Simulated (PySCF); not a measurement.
# PH (SMILES [PH]) at UHF/3-21G

Aim: the energy change on altering one bond length of PH at UHF/3-21G, from 2 runs. Input form: a Python script.

The results are computed with PySCF 2.14.0.

6 further runs of the same task are left out: 6 set aside as unsound or not needed. Runs told in other sessions of the task aren't counted.

**1. Starting point**

The species is PH (2 atoms), meant as a triplet with charge 0. As SMILES, `[PH]`. The coordinates come from a GFN2-xTB relaxation.

Bond lengths: P1–H2 1.399 Å.

**2. A single-point energy at UHF/3-21G**

Input file mol.xyz:

```xyz
2
HP
P      0.000000     0.000000     0.000000
H      0.000000     0.000000     1.399070
```

Input file job.py:

```python
from pyscf import gto

mol = gto.Mole()
mol.atom = 'mol.xyz'
mol.max_memory = 1860
mol.charge = 0
mol.basis = '3-21g'
mol.verbose = 4
mol.spin = 2
mol.build()

mf = mol.UHF()
mf.conv_tol = 1e-10
mf.kernel()
if not mf.converged:
    mf = mf.newton().run(mf.mo_coeff, mf.mo_occ)

e_tot = mf.e_tot
print('E = %.10f Eh' % e_tot)
```

Started as:

```
$ OMP_NUM_THREADS=1 python job.py
```

What it wrote:

```text
PySCF version 2.14.0

[INPUT] num. atoms = 2
[INPUT] num. electrons = 16
[INPUT] charge = 0
[INPUT] spin (= nelec alpha-beta = 2S) = 2
[INPUT] symmetry False subgroup None
[INPUT] Mole.unit = angstrom
[INPUT] Symbol           X                Y                Z      unit          X                Y                Z       unit  Magmom
[INPUT]  1 P      0.000000000000   0.000000000000   0.000000000000 AA    0.000000000000   0.000000000000   0.000000000000 Bohr   0.0
[INPUT]  2 H      0.000000000000   0.000000000000   1.399070000000 AA    0.000000000000   0.000000000000   2.643859129095 Bohr   0.0

nuclear repulsion = 5.67352467267542
number of shells = 9
number of NR pGTOs = 30
number of NR cGTOs = 15
basis = 3-21g
ecp = {}

[... 20 lines left out ...]
WARN: HOMO -0.170002364061027 >= LUMO -0.170002364061028
[... 42 lines left out ...]
converged SCF energy = -339.552284806781  <S^2> = 2.0100957  2S+1 = 3.006723
E = -339.5522848068 Eh
```

Wall time 0.76 s (1 thread of Arm Neoverse V1, shared host); peak memory 0.12 GiB.

**3. The distorted shape at the same level**

Input file input.py:

```python
from pyscf import gto, scf

mol = gto.M(
    atom='''
P      0.000000     0.000000    -0.209830
H      0.000000     0.000000     1.399070
''',
    max_memory=1860,
    basis='3-21g',
    verbose=4,
    spin=2,
)

calc0 = scf.UHF(mol)
calc0.conv_tol = 1e-10
calc0.kernel()
if not calc0.converged:
    calc0 = calc0.newton().run(calc0.mo_coeff, calc0.mo_occ)

e_final = calc0.e_tot
print('E = %.10f Eh' % e_final)
```

Started as:

```
$ OMP_NUM_THREADS=1 python input.py
```

What it wrote:

```text
PySCF version 2.14.0

[INPUT] num. atoms = 2
[INPUT] num. electrons = 16
[INPUT] charge = 0
[INPUT] spin (= nelec alpha-beta = 2S) = 2
[INPUT] symmetry False subgroup None
[INPUT] Mole.unit = angstrom
[INPUT] Symbol           X                Y                Z      unit          X                Y                Z       unit  Magmom
[INPUT]  1 P      0.000000000000   0.000000000000  -0.209830000000 AA    0.000000000000   0.000000000000  -0.396521232717 Bohr   0.0
[INPUT]  2 H      0.000000000000   0.000000000000   1.399070000000 AA    0.000000000000   0.000000000000   2.643859129095 Bohr   0.0

nuclear repulsion = 4.93359323997763
number of shells = 9
number of NR pGTOs = 30
number of NR cGTOs = 15
basis = 3-21g
ecp = {}

[... 20 lines left out ...]
WARN: HOMO -0.165206321900294 >= LUMO -0.165206321900298
[... 42 lines left out ...]
converged SCF energy = -339.545682787105  <S^2> = 2.0260335  2S+1 = 3.0173057
E = -339.5456827871 Eh
```

It took 0.64 s on 1 thread of Arm Neoverse V1, shared host; peak memory 0.099 GiB.

**4. What came out**

Level: UHF/3-21G.

```
                                                         quantity          value
                                        first shape: total energy  -339.55228 Eh
                                       first shape: dipole moment         0.91 D
                  first shape: HOMO energy (highest over α and β)      -10.51 eV
                   first shape: LUMO energy (lowest over α and β)        1.36 eV
                                                first shape: ⟨S²⟩          2.010
                                    distorted shape: total energy  -339.54568 Eh
                                   distorted shape: dipole moment         0.51 D
              distorted shape: HOMO energy (highest over α and β)      -10.62 eV
               distorted shape: LUMO energy (lowest over α and β)        1.30 eV
                                            distorted shape: ⟨S²⟩          2.026
energy change with the P1–H2 bond stretched from 1.399 to 1.609 Å       0.180 eV
```

With the P1–H2 bond stretched from 1.399 to 1.609 Å the energy rises by 0.18 eV (4.1 kcal/mol). The first shape isn't relaxed at this level, so the change isn't measured from a minimum.
